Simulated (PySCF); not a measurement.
Isomers of C7H6N2 side by side.

PySCF, CAM-B3LYP/def2-SVPD, density fitting, gas phase; each molecule at its own GFN2-xTB geometry, one conformer. Singlet excitations by full TDDFT with frozen cores and triplets by Tamm–Dancoff TDDFT. 

Torsions of the conformers computed, which needn't be the lowest (atom-mapped SMILES):
- `[N:1]#[C:2][c:3]1[cH:4][cH:5][c:6]([NH2:7])[cH:8][cH:9]1`: H–N7–C6–C5 166°, H–N7–C6–C5 18°
- `[H]/[N:6]=[C:5]([C:4]#[C:3][C:2]#[CH:1])/[CH:7]=[N:8]\[CH3:9]`: C4–C5–C7–N8 -179°

Reference: `CC#Cc1cncnc1`, with HOMO energy -8.40 eV, LUMO energy -0.37 eV, lowest singlet excitation 4.51 eV, lowest triplet excitation 3.69 eV, mean polarisability 96.8 au and dipole moment 3.35 D.

Changes against it:

```
             molecule  Δ electronic energy (kcal/mol)  Δ HOMO energy (eV)  Δ LUMO energy (eV)  Δ lowest singlet excitation (eV)  Δ lowest triplet excitation (eV)  Δ mean polarisability (au)  Δ dipole moment (D)
[H]/N=C(C#CC#C)/C=N\C                           +76.1               -0.03               -1.24                             -1.24                             -1.04                       +11.5                -0.24
       Cc1cccc(C#N)n1                           -31.1               -0.70               -0.50                             +0.30                             +0.06                        -5.9                +2.61
```

Rows whose labels were lost:

```json
{"row": "P", "Δ electronic energy (kcal/mol)": "-36.3", "Δ HOMO energy (eV)": "+1.42", "Δ LUMO energy (eV)": "+0.26", "Δ lowest singlet excitation (eV)": "-0.57", "Δ lowest triplet excitation (eV)": "-0.91", "Δ mean polarisability (au)": "-4.1", "Δ dipole moment (D)": "+0.16"}
{"row": "Q", "Δ electronic energy (kcal/mol)": "-39.9", "Δ HOMO energy (eV)": "+0.72", "Δ LUMO energy (eV)": "+0.41", "Δ lowest singlet excitation (eV)": "+0.32", "Δ lowest triplet excitation (eV)": "-0.17", "Δ mean polarisability (au)": "-0.2", "Δ dipole moment (D)": "+3.59"}
```

Problem. Which row belongs to which of `c1ccn2cncc2c1` and `N#Cc1ccc(N)cc1`?

Solution. P = `c1ccn2cncc2c1` and Q = `N#Cc1ccc(N)cc1`. P and Q are told apart most clearly by the dipole moment (+0.16 against +3.59 D).

Problem. Which row has the smallest HOMO–LUMO gap and which the largest, and does the HOMO or the LUMO shift more there?

Solution. Smallest, counted from the reference: `[H]/N=C(C#CC#C)/C=N\C`, -1.21 eV (HOMO -0.03, LUMO -1.24), the larger shift being that of the LUMO. Largest: `Cc1cccc(C#N)n1`, +0.20 eV (HOMO -0.70, LUMO -0.50), the larger shift being that of the HOMO.

Run times: 5 timed runs behind this (TDDFT CAM-B3LYP/def2-SVPD; inputs of 15 atoms) needed 38 to 88 s of wall time each (median 52 s), on one thread (processor not recorded).
